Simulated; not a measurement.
**fcc Co (high-temperature phase)**

Computed with rVV10 (PAW).

Settings: plane-wave cutoff 500 eV, 36×36×36 k mesh, Fermi–Dirac smearing 0.1 eV, spin-polarised with parallel moments, scalar-relativistic PAW data made under PBE.

Cell (relaxed at this level):

Space group Fm-3m (No. 225); a = 3.539 Å, b = 3.539 Å, c = 3.539 Å, α = 90.00°, β = 90.00°, γ = 90.00°

| atom | site | symmetry | x | y | z |
|---|---|---|---|---|---|
| Co | 4a | m-3m | 0.0000 | 0.0000 | 0.0000 |
(The calculation used a cell of 1 atom; values per cell refer to that cell.)

| Property | Value |
|---|---|
| band gap | zero (no gap) |

Note: a magnet's gap depends somewhat on the PAW data; the magnetic order was assumed, not searched for or taken from measurement.

The computed numbers hold no vibrational or temperature effects.
